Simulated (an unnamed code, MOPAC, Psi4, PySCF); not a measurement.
Gas-phase reaction in SMILES: C1C=C1 → [C]1=CC1 + H atom (the C-H bond breaks)

Wanted: bond dissociation energy (enthalpy at 298 K), in kcal/mol. Set-up: no spin-orbit coupling; non-relativistic; dispersion terms only where a functional's name holds one; six Cartesian d functions in 6-31G* and its kin unless marked 5d; open shells spin-unrestricted. First-principles rows: single points at B3LYP-D3(BJ) geometries (unnamed code), with unscaled harmonic terms from B3LYP/6-31G* at its own minima. Semi-empirical rows: MOPAC heats of formation at their own minima for 298 K.

| species | coefficient | E at wB97X-D/6-31G* (Psi4), Eh | E at M06-2X/def2-TZVPD (PySCF), Eh | H(298 K) - E, kcal/mol | heat of formation at PM6 (MOPAC), kcal/mol |
|---|---|---|---|---|---|
| C1=CC1 | -1 | -116.57564 | -116.61071 | 37.98 | 61.07 |
| [C]1=CC1 | +1 | -115.89077 | -115.92694 | 29.92 | 128.25 |
| H atom | +1 | -0.50061 | -0.49815 | 1.48 | 52.10 |

 1 Eh = 627.5095 kcal/mol.

Question: Work the quantity out at each level.

Answer: 
- wB97X-D/6-31G*: the sum of coefficient times E is 0.18426 Eh, or 115.62 kcal/mol; the thermal terms add -6.58. Result: 109.0 kcal/mol.
- M06-2X/def2-TZVPD: the sum of coefficient times E is 0.18562 Eh, or 116.48 kcal/mol; the thermal terms add -6.58. Result: 109.9 kcal/mol.
- PM6: the sum of coefficient times heat of formation is 119.28 kcal/mol; it needs no thermal term.
